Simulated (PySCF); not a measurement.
Compound: C₃H₆N₂.
SMILES with atom numbers: `[CH2:1]=[CH:2]/[CH:3]=[N:4]/[NH2:5]` (hydrogens: H6, H7 on C1; H8 on C2; H9 on C3; H10, H11 on N5)

Method: PBE0-D3(BJ)/def2-SVP geometry optimisation, gas phase (PySCF 2.14.0); density fitting, grid level 1; the optimiser is geomeTRIC in internal coordinates, started from a GFN2-xTB structure.

Step 0: E = -6175.3174 eV
```
atom  x, y, z in Å  |  force x, y, z in eV/Å
C1      2.3481    0.3588    0.0438    0.148   0.004   0.014
C2      1.2511   -0.3829    0.1723   -0.151   0.095  -0.093
C3     -0.0770    0.1153   -0.0619    0.012   0.136  -0.026
N4     -1.0840   -0.6553    0.0696   -0.773  -0.358   0.067
N5     -2.3255   -0.1811   -0.0679    0.485   0.019   0.144
H6      2.2970    1.3961   -0.2451   -0.068   0.597  -0.165
H7      3.3306   -0.0409    0.2227    0.550  -0.271   0.115
H8      1.3086   -1.4223    0.4617    0.041  -0.507   0.148
H9     -0.1864    1.1677   -0.3548   -0.075   0.336  -0.047
H10    -2.4566    0.7204   -0.5257   -0.031   0.016  -0.108
H11    -3.0045   -0.8931   -0.2857   -0.139  -0.068  -0.049
```

Step 1: E = -6175.3494 eV
```
atom  x, y, z in Å  |  force x, y, z in eV/Å
C1      2.3616    0.3656    0.0428    0.065   0.066  -0.019
C2      1.2559   -0.3813    0.1685   -0.020  -0.122   0.036
C3     -0.0889    0.1059   -0.0476   -0.052   0.054  -0.038
N4     -1.1035   -0.6700    0.0869    0.084   0.032  -0.011
N5     -2.3266   -0.1729   -0.0686   -0.118  -0.013  -0.002
H6      2.3048    1.4235   -0.2368    0.007  -0.033   0.009
H7      3.3573   -0.0507    0.2141   -0.032   0.005  -0.001
H8      1.3254   -1.4386    0.4511    0.000   0.042  -0.010
H9     -0.2170    1.1688   -0.3360    0.009  -0.026   0.022
H10    -2.4375    0.7057   -0.5790    0.020  -0.035   0.004
H11    -3.0303   -0.8734   -0.2663    0.037   0.030   0.009
```

**Question.** Estimate the geometry and energy of step 2. (The exact step hangs on the optimiser's Hessian estimate; all steps are aligned on step 1, rigid shifts and turns removed.)

**Answer.** E = -6175.3490 eV, largest force 0.117 eV/Å
```
atom  x, y, z in Å  |  force x, y, z in eV/Å
C1      2.3648    0.3610    0.0438    0.024  -0.008   0.002
C2      1.2503   -0.3751    0.1646    0.072   0.083  -0.011
C3     -0.0893    0.1285   -0.0526   -0.006  -0.112   0.034
N4     -1.0954   -0.6571    0.0859   -0.044   0.032  -0.029
N5     -2.3280   -0.1802   -0.0650   -0.017   0.035   0.011
H6      2.3248    1.4199   -0.2315   -0.011  -0.005   0.000
H7      3.3533   -0.0690    0.2174    0.005  -0.003   0.001
H8      1.3079   -1.4329    0.4431   -0.012   0.011  -0.003
H9     -0.2161    1.1926   -0.3332   -0.002  -0.024   0.003
H10    -2.4518    0.6886   -0.5875   -0.009  -0.005  -0.002
H11    -3.0191   -0.8936   -0.2558    0.001  -0.005  -0.005
```

The energy changes by +0.0004 eV. The first-order estimate −F·Δx gives -0.0022 eV and the mean of the old and new forces, exact on a quadratic surface, +0.0002 eV. The step makes an angle of 82° with the force vector and moves no atom by more than 0.025 Å.

The cost below is that of the whole optimisation. The run took 13 s on Arm Neoverse V1, one thread, no GPU, shared host with 32 logical CPUs at a one-minute load of 13, and the process peaked at 0.47 GiB of memory.
